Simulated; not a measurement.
Input (PBE0/def2-QZVPP): A basis named .json is the Basis Set Exchange file of that set.

Input:
```yaml
crystal:
  periodic: [false, false, false]
  atoms:
    - {symbol: C, position_ang: [0.00227663, 1.20322040, 0.44486336]}
    - {symbol: C, position_ang: [-0.00323775, -1.10658101, 0.32114868]}
    - {symbol: C, position_ang: [0.75429655, 0.05058455, -0.25644294]}
    - {symbol: C, position_ang: [-0.75323020, 0.05431008, -0.25880444]}
    - {symbol: H, position_ang: [0.00551906, 2.07512735, -0.24949554]}
    - {symbol: H, position_ang: [-0.00521134, -1.21291184, 1.41329693]}
    - {symbol: H, position_ang: [-0.00467620, -2.04349842, -0.23866461]}
    - {symbol: H, position_ang: [1.26715092, -0.01708750, -1.21288037]}
    - {symbol: H, position_ang: [-1.26341383, -0.01083375, -1.21684443]}
basis:
  gaussian:
    orbitals: def2-QZVPP.json
hamiltonian:
  xc: {name: PBE0}
total_charge: -1
```

Output:

```
WARN dft: RAYON_NUM_THREADS=4 ignored (pool sized by the plan → 4); use --threads N
Functional definition: PBE0
integrals: 0.29 GiB planned
998 factors; their error is unknown
mean field: 3.01 GiB planned
mean field evaluation 1: about -4217.5021 eV, gradient 4.1e1 eV
mean field evaluation 2: about -4201.8874 eV, gradient 8.0e1 eV
mean field evaluation 4: about -4221.8183 eV, gradient 5.7e0 eV
mean field evaluation 8: about -4221.8922 eV, gradient 2.3e-1 eV
mean field evaluation 16: about -4221.8911 eV, gradient 1.2e-4 eV
mean field -4221.89109665 eV, -155.1516361015 hartree, gradient 1.1e-5 eV, S^2 0.000000; 0 other end points of the search recorded, 0 dependent functions left out
reference -4221.89113185 eV, -155.1516373948 hartree; 15, 15 occupied and 363, 363 virtual orbitals, 998 factors
Total energy: -4221.89113185 eV, -155.1516373948 hartree
```
